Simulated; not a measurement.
Input (B2GP-PLYP/def2-TZVPD):

Input:
```yaml
crystal:
  periodic: [false, false, false]
  atoms:
    - {symbol: Si, position_ang: [0.13481390, -0.00182868, 0.00000152]}
    - {symbol: H, position_ang: [-0.95884006, -1.10354087, 0.01036727]}
    - {symbol: H, position_ang: [-0.92855461, 1.12914243, -0.01038861]}
basis:
  gaussian:
    orbitals: def2-TZVPD
hamiltonian:
  xc: {name: B2GP-PLYP}
total_charge: -1
magnetization: {spin_polarized: true, initial_magnetization: 1}
correlation: {electrons: outside_noble_gas}
```

Output:

```
Functional definition: B2GP-PLYP
integrals: 0.02 GiB planned
416 factors; integrals over basis functions are off by at most 4.4e-4 eV
mean field: 0.15 GiB planned
mean field evaluation 1: about -7902.6121 eV, gradient 5.6e0 eV
mean field evaluation 2: about -7902.6158 eV, gradient 5.7e0 eV
mean field evaluation 4: about -7902.9690 eV, gradient 7.5e-1 eV
mean field evaluation 8: about -7902.9790 eV, gradient 1.5e-2 eV
mean field evaluation 16: about -7902.9790 eV, gradient 3.7e-5 eV
mean field -7902.97898933 eV, -290.4291210263 hartree, gradient 7.8e-6 eV, S^2 0.763922; 0 other end points of the search recorded, 0 dependent functions left out
5 core orbitals not correlated
reference -7902.97907742 eV, -290.4291242635 hartree; 4, 3 occupied and 52, 53 virtual orbitals, 416 factors
second order -3.80531796 eV of doubles, -0.00000000 eV of singles
Total energy: -7904.34899189 eV, -290.4794676916 hartree
```
